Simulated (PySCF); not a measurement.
**The first ionisation energy along the noble gases**

All values are computed (PySCF 2.14, energy differences of UHF-based or UKS calculations, no spin-orbit coupling). Values in eV. The last column holds reference values (NIST; (s) semi-empirical, (t) theoretical, else measured). Unmarked ones compare directly (S terms, centres of terms, or small fine structure); those marked * lie between the lowest fine-structure levels and include a spin-orbit shift.

| element | configurations | MP2 (valence) | CCSD (valence and next inner shell) | CCSD(T) (valence and next inner shell) | LDA | PBE | r2SCAN | reference |
| --- | --- | --- | --- | --- | --- | --- | --- | --- |
| He (ANO-RCC-VTZP, spin-free X2C) | 1s2 → 1s1 | 24.353 | n/a | n/a | 24.319 | 24.481 | 24.640 | 24.587 |
| Ne (ANO-RCC-VTZP, spin-free X2C) | [Ne] → [He] 2s2 2p5 | 21.592 | 21.332 | 21.391 | 22.184 | 21.613 | 21.475 | 21.597 |
| Ar (ANO-RCC-VTZP, spin-free X2C) | [Ar] → [Ne] 3s2 3p5 | 15.694 | 15.506 | 15.555 | 16.015 | 15.700 | 15.752 | 15.819 |
| Kr (ANO-RCC-VTZP, spin-free X2C) | [Kr] → [Ar] 3d10 4s2 4p5 | 13.997 | 13.904 | 13.948 | 14.365 | 14.045 | 14.168 | 14.222 |
| Xe (ANO-RCC-VTZP, spin-free X2C) | [Xe] → [Kr] 4d10 5s2 5p5 | 12.302 | 12.283 | 12.321 | 12.664 | 12.374 | 12.468 | 12.565 |
| Rn (ANO-RCC-VTZP, spin-free X2C) | [Rn] → [Xe] 4f14 5d10 6s2 6p5 | 11.605 | 11.642 | 11.689 | 11.972 | 11.647 | 11.721 | 10.748 * |

```tsv
method	elements	mean error (eV)	mean absolute error (eV)	largest error (eV)
MP2 (valence)	5	-0.170	0.170	-0.263
CCSD (valence and next inner shell)	4	-0.295	0.295	-0.318
CCSD(T) (valence and next inner shell)	4	-0.247	0.247	-0.274
LDA	5	0.152	0.259	0.588
PBE	5	-0.115	0.122	-0.191
r2SCAN	5	-0.057	0.078	-0.122
```

Errors include the incompleteness of the basis and the frozen core.

"Valence" correlates the outer s and p shells and, in groups 3 to 12 and the f block, the outer d or f shell, open or full, or the next shell where the ion has no valence electron left; the wider scheme adds the next inner shell.
